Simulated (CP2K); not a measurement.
**Si2H6O (disiloxane): BLYP-D3(BJ)/DZVP-MOLOPT-SR-GTH (core potential)**

What is the vertical singlet–triplet gap of Si2H6O (disiloxane) at BLYP-D3(BJ)/DZVP-MOLOPT-SR-GTH (core potential)? 

Program for the calculation: CP2K 2026.2.

## (1) The molecule

Si2H6O: 9 atoms, total charge 0, spin state singlet. SMILES: `[SiH3]O[SiH3]`. The coordinates come from a PBE0-D4/def2-TZVP relaxation.

Bond lengths: Si1–O2 1.634 Å, O2–Si3 1.634 Å, Si1–H4 1.487 Å, Si1–H5 1.483 Å, Si1–H6 1.487 Å, Si3–H7 1.483 Å, Si3–H8 1.486 Å, Si3–H9 1.487 Å. Some angles: Si1–O2–Si3 147.2°, O2–Si1–H4 110.2°, O2–Si1–H5 108.3°, O2–Si1–H6 110.2°, O2–Si3–H7 108.3°, O2–Si3–H8 110.2°, O2–Si3–H9 110.2°, H4–Si1–H5 109.6°, H4–Si1–H6 109.0°, H5–Si1–H6 109.6°.

## (2) The energy at BLYP-D3(BJ)/DZVP-MOLOPT-SR-GTH (core potential)

Contents of molecule.inp:

```
&GLOBAL
    PROJECT_NAME molecule
    RUN_TYPE ENERGY
    PRINT_LEVEL MEDIUM
&END GLOBAL

&FORCE_EVAL
    METHOD Quickstep
    &DFT
        BASIS_SET_FILE_NAME BASIS_MOLOPT
        POTENTIAL_FILE_NAME GTH_POTENTIALS
        ! Quickstep
        &QS
            METHOD GPW
            EPS_DEFAULT 1.0E-10
        &END QS
        &MGRID
            CUTOFF 400
            REL_CUTOFF 50
            NGRIDS 4
        &END MGRID
        &POISSON
            PERIODIC NONE
            POISSON_SOLVER MULTIPOLE
        &END POISSON
        &SCF
            SCF_GUESS ATOMIC
            EPS_SCF 1.0E-06
            MAX_SCF 50
            &OT
                MINIMIZER DIIS
                PRECONDITIONER FULL_ALL
            &END OT
            &OUTER_SCF
                EPS_SCF 1.0E-06
                MAX_SCF 10
            &END OUTER_SCF
        &END SCF
        &XC
            &XC_FUNCTIONAL BLYP
            &END XC_FUNCTIONAL
            &VDW_POTENTIAL
                POTENTIAL_TYPE PAIR_POTENTIAL
                &PAIR_POTENTIAL
                    TYPE DFTD3(BJ)
                    PARAMETER_FILE_NAME dftd3.dat
                    REFERENCE_FUNCTIONAL BLYP
                    R_CUTOFF 15
                &END PAIR_POTENTIAL
            &END VDW_POTENTIAL
        &END XC
        ! extra output
        &PRINT
            &MOMENTS
                PERIODIC F
                REFERENCE COM
                MAX_MOMENT 1
            &END MOMENTS
            &MO_CUBES
                NLUMO 1
                NHOMO -1
                WRITE_CUBE F
            &END MO_CUBES
            &HIRSHFELD OFF
            &END HIRSHFELD
        &END PRINT
    &END DFT
    &SUBSYS
        ! vacuum box
        &CELL
            ABC 11 11.2 11.2
            PERIODIC NONE
        &END CELL
        &COORD
            Si    -0.710290     1.052660    -0.919520
            O      0.425550     0.090990    -0.245380
            Si     0.775570    -1.038810     0.881750
            H     -1.787270     0.226580    -1.525660
            H     -0.060640     1.872420    -1.970220
            H     -1.306170     1.942760     0.111330
            H      2.224270    -1.343130     0.800010
            H     -0.009310    -2.275600     0.628780
            H      0.448290    -0.527870     2.238910
        &END COORD
        &TOPOLOGY
            &CENTER_COORDINATES
            &END CENTER_COORDINATES
        &END TOPOLOGY
        &KIND Si
            BASIS_SET DZVP-MOLOPT-SR-GTH-q4
            POTENTIAL GTH-BLYP-q4
        &END KIND
        &KIND O
            BASIS_SET DZVP-MOLOPT-SR-GTH-q6
            POTENTIAL GTH-BLYP-q6
        &END KIND
        &KIND H
            BASIS_SET DZVP-MOLOPT-SR-GTH-q1
            POTENTIAL GTH-BLYP-q1
        &END KIND
    &END SUBSYS
&END FORCE_EVAL
```

The run is started by

```bash
$ OMP_NUM_THREADS=1 cp2k.psmp molecule.inp > molecule.out
```

Output:

```text
CP2K| version string:                                       CP2K version 2026.2
 CP2K| Input file name                                              molecule.inp

 GLOBAL| Basis set file name                                        BASIS_MOLOPT
 GLOBAL| Potential file name                                      GTH_POTENTIALS
 GLOBAL| Coordinate file name                                      __STD_INPUT__
 GLOBAL| Method name                                                        CP2K
 GLOBAL| Project name                                                   molecule
 GLOBAL| Run type                                                         ENERGY
 GLOBAL| FFT library                                                       FFTW3
 GLOBAL| Diagonalization library                                       ScaLAPACK
 GLOBAL| Global print level                                               MEDIUM
 GLOBAL| Total number of message passing processes                             1
 GLOBAL| Number of threads for this process                                    1
 GLOBAL| CPU model name                                                  UNKNOWN

 CELL| Volume [angstrom^3]:                                          1379.840000
 CELL| Vector a [angstrom]:      11.000     0.000     0.000   |a| =    11.000000
 CELL| Vector b [angstrom]:       0.000    11.200     0.000   |b| =    11.200000
 CELL| Vector c [angstrom]:       0.000     0.000    11.200   |c| =    11.200000
 CELL| Angle (b,c), alpha [degree]:                                    90.000000
 CELL| Angle (a,c), beta  [degree]:                                    90.000000
 CELL| Angle (a,b), gamma [degree]:                                    90.000000
 CELL| Numerically orthorhombic:                                             YES
 CELL| Periodicity                                                          NONE

 GENERATE|  Preliminary Number of Bonds generated:                             0
 GENERATE|  Achieved consistency in connectivity generation.

 PW_GRID| Information for grid number                                          1
 PW_GRID| Cutoff [a.u.]                                                     25.4
 PW_GRID| spherical cutoff:                                                   NO
 PW_GRID|   Bounds   1              0      49                Points:          50
 PW_GRID|   Bounds   2              0      49                Points:          50
 PW_GRID|   Bounds   3              0      49                Points:          50
 PW_GRID| Volume element (a.u.^3)  0.7449E-01     Volume (a.u.^3)      9311.6220
 PW_GRID| Grid span                                                    HALFSPACE

 DFT| Spin restricted Kohn-Sham (RKS) calculation                            RKS
 DFT| Multiplicity                                                             1
 DFT| Number of spin states                                                    1
 DFT| Charge                                                                   0
 DFT| Self-interaction correction (SIC)                                       NO
 DFT| Cutoffs: density                                              1.000000E-10
 DFT|          gradient                                             1.000000E-10
 DFT|          tau                                                  1.000000E-10
 DFT|          cutoff_smoothing_range                               0.000000E+00
 DFT| XC density smoothing                                                  NONE
 DFT| XC derivatives                                                          PW

 FUNCTIONAL| BECKE88:
 FUNCTIONAL| LYP:

 vdW POTENTIAL|                                                   Pair Potential
 vdW POTENTIAL|          DFT-D3 (Version 3.1)
 vdW POTENTIAL|          Potential Form: S. Grimme et al, JCP 132: 154104 (2010)
 vdW POTENTIAL|          BJ Damping: S. Grimme et al, JCC 32: 1456 (2011)
 vdW POTENTIAL|          Cutoff Radius [Bohr]:                             28.35
 vdW POTENTIAL|          s6 Scaling Factor:                               1.0000
 vdW POTENTIAL|          a1 Damping Factor:                               0.4298
 vdW POTENTIAL|          s8 Scaling Factor:                               2.6996
 vdW POTENTIAL|          a2 Damping Factor:                               4.2359
 vdW POTENTIAL|          Cutoff for CN calculation:                   0.1000E-05

 QS| Method:                                                                 GPW
 QS| Density plane wave grid type                        NON-SPHERICAL FULLSPACE
 QS| Number of grid levels:                                                    4
 QS| Density cutoff [a.u.]:                                                200.0
 QS| Multi grid cutoff [a.u.]: 1) grid level                               200.0
 QS|                           2) grid level                                66.7
 QS|                           3) grid level                                22.2
 QS|                           4) grid level                                 7.4
 QS| Grid level progression factor:                                          3.0
 QS| Relative density cutoff [a.u.]:                                        25.0
 QS| Interaction thresholds: eps_pgf_orb:                                1.0E-05
 QS|                         eps_filter_matrix:                          0.0E+00
 QS|                         eps_core_charge:                            1.0E-12
 QS|                         eps_rho_gspace:                             1.0E-10
 QS|                         eps_rho_rspace:                             1.0E-10
 QS|                         eps_gvg_rspace:                             1.0E-05
[... 167 lines left out ...]
                  Iteration          Convergence                     Energy [au]
[... 7 lines left out ...]
                                        Band Energy ::           -0.943658583031
[... 1 line left out ...]
                                   Potential Energy ::           -5.062327537276
[... 2 lines left out ...]
                                          XC Energy ::           -0.992000113502
[... 1 line left out ...]
                       Total Pseudopotential Energy ::           -7.134057580685
[... 1 line left out ...]
                    Nonlocal Pseudopotential Energy ::            0.883357031580
[... 31 lines left out ...]
 Energy components [Hartree]           Total Energy ::          -15.659556575708
[... 1 line left out ...]
                                     Kinetic Energy ::           11.772805853933
[... 2 lines left out ...]
                                        Core Energy ::          -26.164444808354
[... 1 line left out ...]
                                     Coulomb Energy ::           13.664235157485
[... 1 line left out ...]
                       Local Pseudopotential Energy ::          -39.249559854949
[... 21 lines left out ...]
                  Iteration          Convergence                     Energy [au]
[... 6 lines left out ...]
                                        Band Energy ::           -0.076411041070
[... 1 line left out ...]
                                   Potential Energy ::           -1.146778023480
[... 2 lines left out ...]
                                          XC Energy ::           -0.314218931967
[... 1 line left out ...]
                       Total Pseudopotential Energy ::           -1.238644281395
[... 1 line left out ...]
                    Nonlocal Pseudopotential Energy ::            0.000000000000
[... 33 lines left out ...]
  Decoupling Energy:                                               0.0042726833
[... 3 lines left out ...]
  Decoupling Energy:                                               0.0004597245
[... 3 lines left out ...]
  Decoupling Energy:                                               0.0015376540
[... 3 lines left out ...]
  Decoupling Energy:                                               0.0011126785
[... 3 lines left out ...]
  Decoupling Energy:                                               0.0001915291
[... 3 lines left out ...]
  Decoupling Energy:                                               0.0000239602
[... 3 lines left out ...]
  Decoupling Energy:                                               0.0000031022
[... 3 lines left out ...]
  Decoupling Energy:                                               0.0000014796
[... 3 lines left out ...]
  Decoupling Energy:                                               0.0000026931
[... 3 lines left out ...]
  Decoupling Energy:                                               0.0000027525
[... 3 lines left out ...]
  Decoupling Energy:                                               0.0000028588
[... 1 line left out ...]
  Decoupling Energy:                                               0.0000029056
    22 OT DIIS     0.15E+00    1.4     0.00011694       -27.4222790320 -1.26E-06
  Decoupling Energy:                                               0.0000029401
    23 OT DIIS     0.15E+00    1.5     0.00006508       -27.4222796361 -6.04E-07
  Decoupling Energy:                                               0.0000029438
    24 OT DIIS     0.15E+00    1.5     0.00005232       -27.4222797400 -1.04E-07
  Decoupling Energy:                                               0.0000029517
    25 OT DIIS     0.15E+00    1.5     0.00002555       -27.4222798271 -8.72E-08
  Decoupling Energy:                                               0.0000029577
    26 OT DIIS     0.15E+00    1.5     0.00001475       -27.4222798533 -2.62E-08
  Decoupling Energy:                                               0.0000029604
    27 OT DIIS     0.15E+00    1.5     0.00001086       -27.4222798636 -1.02E-08
  Decoupling Energy:                                               0.0000029651
    28 OT DIIS     0.15E+00    1.5     0.00001044       -27.4222798666 -3.00E-09
  Decoupling Energy:                                               0.0000029629
    29 OT DIIS     0.15E+00    1.5     0.00000578       -27.4222798691 -2.50E-09
  Decoupling Energy:                                               0.0000029634
    30 OT DIIS     0.15E+00    1.5     0.00000413       -27.4222798702 -1.16E-09
  Decoupling Energy:                                               0.0000029650
    31 OT DIIS     0.15E+00    1.5     0.00000240       -27.4222798709 -6.20E-10
  Decoupling Energy:                                               0.0000029643
    32 OT DIIS     0.15E+00    1.5     0.00000185       -27.4222798711 -2.78E-10
  Decoupling Energy:                                               0.0000029644
    33 OT DIIS     0.15E+00    1.5     0.00000125       -27.4222798712 -1.02E-10
  Decoupling Energy:                                               0.0000029643
    34 OT DIIS     0.15E+00    1.5     0.00000076       -27.4222798713 -6.46E-11

  *** SCF run converged in    34 steps ***

  Electronic density on regular grids:        -19.9999999992        0.0000000008
  Core density on regular grids:               19.9999999979       -0.0000000021
  Total charge density on r-space grids:       -0.0000000013
  Total charge density g-space grids:          -0.0000000013

  Overlap energy of the core charge distribution:               0.00000006724760
  Self energy of the core charge distribution:                -70.69849690604698
  Core Hamiltonian energy:                                     19.56915680235477
  Hartree energy:                                              31.78850230300630
  Exchange-correlation energy:                                 -8.06868867352665
  Dispersion energy:                                           -0.01275346434425

  Total energy:                                               -27.42227987130922

  outer SCF iter =    1 RMS gradient =   0.76E-06 energy =        -27.4222798713
  outer SCF loop converged in   1 iterations or   34 steps

 !-----------------------------------------------------------------------------!
                     Mulliken Population Analysis

 #  Atom  Element  Kind  Atomic population                           Net charge
       1     Si       1          3.850081                              0.149919
       2     O        2          6.503889                             -0.503889
       3     Si       1          3.850144                              0.149856
[... 5 lines of this table left out ...]
       9     H        3          0.966684                              0.033316
 # Total charge                             20.000000                 -0.000000

 !-----------------------------------------------------------------------------!

 ELECTRIC/MAGNETIC MOMENTS
  Reference Point [Bohr]             10.17742360     10.93897067     10.21500841
  Charges
    Electronic=    -20.00000000    Core=    20.00000000    Total=    -0.00000000
  Dipoles are based on the traditional operator.
  Dipole moment [Debye]
    X= -0.3315006E+00 Y= -0.7258752E-01 Z=  0.1952562E+00  Total=      0.3915183

  Eigenvalues of the occupied subspace spin            1
 ---------------------------------------------
      -0.91077532     -0.53672927     -0.45110849     -0.38550774
      -0.36053872     -0.35917797     -0.30520958     -0.30449761
      -0.26820636     -0.26386191
 Fermi Energy [eV] :   -7.180048

  Using OT eigensolver for additional unoccupied orbitals spin            1
  Lowest Eigenvalues of the unoccupied subspace spin            1
 -----------------------------------------------------
 OT| Eigensolver reached convergence in 109 iterations
      -0.02689435

 HOMO - LUMO gap [eV] :    6.448215

 ENERGY| Total FORCE_EVAL ( QS ) energy [hartree]            -27.422279871309218

 MEMORY| Estimated peak process memory [MiB]                                 995

 -------------------------------------------------------------------------------
 ----                             MULTIGRID INFO                            ----
 -------------------------------------------------------------------------------
 count for grid        1:           7211          cutoff [a.u.]          200.00
 count for grid        2:           4235          cutoff [a.u.]           66.67
 count for grid        3:           3339          cutoff [a.u.]           22.22
 count for grid        4:            704          cutoff [a.u.]            7.41
 total gridlevel count  :          15489

 -------------------------------------------------------------------------------
 -                                                                             -
 -                                T I M I N G                                  -
 -                                                                             -
 -------------------------------------------------------------------------------
 SUBROUTINE                       CALLS  ASD         SELF TIME        TOTAL TIME
                                MAXIMUM       AVERAGE  MAXIMUM  AVERAGE  MAXIMUM
 CP2K                                 1  1.0    0.127    0.127   53.566   53.566
 qs_energies                          1  2.0    0.000    0.000   52.860   52.860
 scf_env_do_scf                       1  3.0    0.000    0.000   51.837   51.837
 scf_env_do_scf_inner_loop           34  4.0    0.003    0.003   50.406   50.406
 qs_ks_update_qs_env                 35  5.0    0.000    0.000   42.645   42.645
 rebuild_ks_matrix                   34  6.0    0.000    0.000   42.643   42.643
 qs_ks_build_kohn_sham_matrix        34  7.0    0.004    0.004   42.643   42.643
 fft_wrap_pw1pw2                    584 10.3    0.010    0.010   39.310   39.310
 fft_wrap_pw1pw2_200                377 11.8    4.065    4.065   38.222   38.222
 qs_vxc_create                       34  8.0    0.001    0.001   31.506   31.506
 xc_vxc_pw_create                    34  9.0    0.391    0.391   31.505   31.505
 xc_pw_derive                       204 11.0    0.002    0.002   22.333   22.333
 fft3d_s                            585 12.3   21.646   21.646   21.652   21.652
 xc_pw_divergence                    34 10.0    0.001    0.001   16.370   16.370
 xc_rho_set_and_dset_create          34 10.0    1.559    1.559   14.616   14.616
 -------------------------------------------------------------------------------

 -------------------------------------------------------------------------------
```

It took 54 s on 1 thread of Arm Neoverse V1, shared host; peak memory 1 GiB.

(Continued in part 2 of 2.)
